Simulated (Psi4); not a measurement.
# B3LYP/def2-SVP run of CH8Si2 (SMILES [SiH3]C[SiH3])

Aim: the vertical singlet–triplet gap of CH8Si2 at B3LYP/def2-SVP, from 2 runs. 

The results are computed with Psi4 1.11.

## 1. The molecule

CH8Si2: 11 atoms, total charge 0, spin state singlet. SMILES: `[SiH3]C[SiH3]`. The shape is that of a PBE0-D4/def2-TZVP optimisation.

Bond lengths: Si1–C2 1.872 Å, C2–Si3 1.872 Å, Si1–H4 1.488 Å, Si1–H5 1.487 Å, Si1–H6 1.487 Å, C2–H7 1.095 Å, C2–H8 1.095 Å, Si3–H9 1.487 Å, Si3–H10 1.487 Å, Si3–H11 1.488 Å. Some angles: Si1–C2–Si3 114.4°, Si1–C2–H7 108.8°, Si1–C2–H8 108.8°, Si3–C2–H7 108.8°, Si3–C2–H8 108.8°, C2–Si1–H4 111.1°, C2–Si1–H5 110.2°, C2–Si1–H6 110.2°, C2–Si3–H9 110.2°, C2–Si3–H10 110.2°.

## 2. Energy and gradient at B3LYP/def2-SVP

ch8si2.xyz

```xyz
11
CH8Si2
Si    -1.158980     1.034720    -0.344660
C     -0.286340    -0.621440    -0.365590
Si     1.335180    -0.652340     0.569590
H     -2.435800     0.976800    -1.106490
H     -0.293510     2.078920    -0.955560
H     -1.463790     1.436810     1.054620
H     -0.954100    -1.377620     0.060730
H     -0.099440    -0.908830    -1.405770
H      1.110650    -0.304370     1.998260
H      2.282060     0.336720    -0.011600
H      1.964060    -1.999380     0.506460
```

run_ase.py

```python
import numpy as np
from ase.calculators.psi4 import Psi4
from ase.io import read

a = read('ch8si2.xyz')
calc = Psi4(atoms=a, method='b3lyp', basis='def2-SVP', memory='2200MB', num_threads=1, charge=0, multiplicity=1, label='ch8si2', reference='rks')
calc.psi4.set_options({'puream': True, 'e_convergence': 1e-09, 'd_convergence': 1e-08, 'scf_type': 'pk', 'dft_radial_points': 99, 'dft_spherical_points': 590})
a.calc = calc

forces = a.get_forces()
print(f'energy: {a.get_potential_energy():.6f} eV')
print('forces / eV A^-1')
print(np.round(forces, 5))
```

Launch:

```
$ python run_ase.py
```

ch8si2.dat:

```text
[...]
  Running in c1 symmetry.
[...]
  Nuclear repulsion =  151.529950661497395
[...]
  Multiplicity = 1
[...]
  Nalpha       = 21
  Nbeta        = 21
[...]
    Number of basis functions: 90
[...]
   @RKS iter   1:  -621.48348531619558   -2.75143e-01   7.34044e-03 DIIS/ADIIS
[...]
   @RKS iter   9:  -621.73007666165904   -1.09026e-10   9.41174e-09 DIIS
[...]
    Orbital Energies [Eh]
    ---------------------
    Doubly Occupied:
       1A    -66.111664     2A    -66.111628     3A    -10.177270
       4A     -5.281647     5A     -5.281610     6A     -3.643189
       7A     -3.643181     8A     -3.643176     9A     -3.643175
      10A     -3.643086    11A     -3.643048    12A     -0.707396
      13A     -0.534455    14A     -0.515425    15A     -0.434653
      16A     -0.383526    17A     -0.351021    18A     -0.341491
      19A     -0.339575    20A     -0.327957    21A     -0.314522
[...]
  @RKS Final Energy:  -621.73007666165904
   => Energetics <=
    Nuclear Repulsion Energy =            151.5299506614973950
    One-Electron Energy =               -1159.4524833575721914
    Two-Electron Energy =                 426.7274093532064398
    DFT Exchange-Correlation Energy =     -40.5349533187906559
    Empirical Dispersion Energy =           0.0000000000000000
    VV10 Nonlocal Energy =                  0.0000000000000000
    Total Energy =                       -621.7300766616590408
[...]
 Multipole Moments:
 ------------------------------------------------------------------------------------
     Multipole            Electronic (a.u.)      Nuclear  (a.u.)        Total (a.u.)
 ------------------------------------------------------------------------------------
 L = 1.  Multiply by 2.5417464519 to convert [e a0] to [Debye]
 Dipole X            :         -0.0705242           -0.0521295           -0.1226537
 Dipole Y            :         -0.1531862           -0.1130379           -0.2662241
 Dipole Z            :         -0.0901656           -0.0664233           -0.1565888
 Magnitude           :                                                    0.3323240
[...]
  -Total Gradient:
     Atom            X                  Y                   Z
    ------   -----------------  -----------------  -----------------
       1        0.003328562863    -0.003756449414     0.000740959691
       2       -0.000607401832    -0.001303852618    -0.000758613934
       3       -0.004383442029     0.001458707352    -0.002087110169
       4        0.001839576672    -0.000080887498     0.001046538251
       5       -0.001006980896    -0.001630166642     0.000834810978
       6        0.000564717828    -0.000770958484    -0.001861777470
       7        0.003573998725     0.004182730167    -0.002032191734
       8       -0.000830047934     0.001763473102     0.005518504335
       9        0.000057087639    -0.000427170019    -0.002044859176
      10       -0.001510889312    -0.001287517447     0.000649051712
      11       -0.001023137411     0.001856515893    -0.000002724137
[...]
```

Standard output:

```text
energy: -16918.137119 eV
forces / eV A^-1
[[-1.7116e-01  1.9316e-01 -3.8100e-02]
 [ 3.1230e-02  6.7050e-02  3.9010e-02]
 [ 2.2541e-01 -7.5010e-02  1.0732e-01]
 [-9.4590e-02  4.1600e-03 -5.3820e-02]
 [ 5.1780e-02  8.3830e-02 -4.2930e-02]
 [-2.9040e-02  3.9640e-02  9.5740e-02]
 [-1.8378e-01 -2.1508e-01  1.0450e-01]
 [ 4.2680e-02 -9.0680e-02 -2.8377e-01]
 [-2.9400e-03  2.1970e-02  1.0515e-01]
 [ 7.7690e-02  6.6210e-02 -3.3380e-02]
 [ 5.2610e-02 -9.5470e-02  1.4000e-04]]
```

Run time: 25 s. Hardware: 1 thread of Intel Xeon Platinum 8488C (Sapphire Rapids), shared host; peak memory 1 GiB.

## 3. The triplet: a single-point energy at UB3LYP/def2-SVP

ch8si2.py

```python
import psi4

psi4.set_memory(2200000000)
psi4.set_num_threads(1)
psi4.core.set_output_file('run.log', False)

molecule = psi4.geometry("""
0 3
Si
C 1 1.872112
Si 2 1.872123 1 114.37751
H 1 1.487955 2 111.08943 3 -179.97081
H 1 1.487478 4 108.44097 2 121.23997
H 1 1.487471 5 108.4099 4 -117.54335
H 2 1.095199 1 108.79898 6 62.10203
H 2 1.095216 7 107.01206 1 -117.39945
H 3 1.487479 2 110.19264 7 -62.10858
H 3 1.487482 9 108.40993 2 120.66819
H 3 1.487949 9 108.44093 10 117.54403
symmetry c1
""")

psi4.set_options({
    'basis': 'def2-SVP',
    'reference': 'uks',
    'puream': True,
    'e_convergence': 1e-09,
    'd_convergence': 1e-08,
    'scf_type': 'pk',
    'dft_radial_points': 99,
    'dft_spherical_points': 590,
    'maxiter': 100,
})

E, wfn = psi4.energy("b3lyp", molecule=molecule, return_wfn=True)
psi4.oeprop(wfn, "MAYER_INDICES", "LOWDIN_CHARGES", "WIBERG_LOWDIN_INDICES", title="B3LYP")
print('E =', round(E, 9))
```

Launch:

```
$ python ch8si2.py
```

run.log:

```text
[...]
  Running in c1 symmetry.
[...]
  Nuclear repulsion =  151.529953680492270
[...]
  Multiplicity = 3
[...]
  Nalpha       = 22
  Nbeta        = 20
[...]
    Number of basis functions: 90
[...]
   @UKS iter   1:  -621.10332462189933    1.05018e-01   8.19962e-03 ADIIS/DIIS
[...]
   @UKS iter  17:  -621.44443559307888   -4.77485e-11   6.86025e-09 DIIS
[...]
   @S^2 Observed:                2.006516453E+00
[...]
    Orbital Energies [Eh]
    ---------------------
    Alpha Occupied:
       1A    -66.144320     2A    -66.144285     3A    -10.234873
       4A     -5.312144     5A     -5.312103     6A     -3.676959
       7A     -3.676909     8A     -3.672912     9A     -3.672901
      10A     -3.672126    11A     -3.672111    12A     -0.770851
      13A     -0.572131    14A     -0.543708    15A     -0.476392
      16A     -0.434395    17A     -0.393094    18A     -0.371064
      19A     -0.359669    20A     -0.349038    21A     -0.347867
      22A     -0.044715
    Alpha Virtual:
      23A      0.010081    24A      0.038276    25A      0.043095
[...]
  @UKS Final Energy:  -621.44443559307888
   => Energetics <=
    Nuclear Repulsion Energy =            151.5299536804922695
    One-Electron Energy =               -1157.9953337022452615
    Two-Electron Energy =                 425.4742959654667516
    DFT Exchange-Correlation Energy =     -40.4533515367928018
    Empirical Dispersion Energy =           0.0000000000000000
    VV10 Nonlocal Energy =                  0.0000000000000000
    Total Energy =                       -621.4444355930788788
[...]
 Multipole Moments:
 ------------------------------------------------------------------------------------
     Multipole            Electronic (a.u.)      Nuclear  (a.u.)        Total (a.u.)
 ------------------------------------------------------------------------------------
 L = 1.  Multiply by 2.5417464519 to convert [e a0] to [Debye]
 Dipole X            :          0.0000881            0.0000841            0.0001722
 Dipole Y            :          0.3681235            0.1185909            0.4867143
 Dipole Z            :          0.2373028            0.0764423            0.3137451
 Magnitude           :                                                    0.5790741
[...]
```

Standard output:

```text
E = -621.444435593
```

It took 47 s on 1 thread of Intel Xeon Platinum 8488C (Sapphire Rapids), shared host; peak memory 1 GiB.

## 4. Summary of results

At B3LYP/def2-SVP:

| quantity | value |
| --- | --- |
| singlet: total energy | -621.73008 Eh |
| singlet: dipole moment | 0.84 D |
| singlet: HOMO energy | -8.56 eV |
| singlet: LUMO energy | 0.53 eV |
| singlet: HOMO–LUMO gap | 9.09 eV |
| singlet: largest force on an atom | 0.302 eV/Å |
| triplet: total energy | -621.44444 Eh |
| triplet: dipole moment | 1.47 D |
| triplet: HOMO energy (highest over α and β) | -1.22 eV |
| triplet: ⟨S²⟩ | 2.007 |
| vertical energy of the triplet above the singlet | 7.773 eV |

In words: At this shape the triplet lies 7.77 eV (750 kJ/mol) above the singlet. The largest force (singlet) is 0.30 eV/Å: the shape isn't a stationary point for this species at this level.
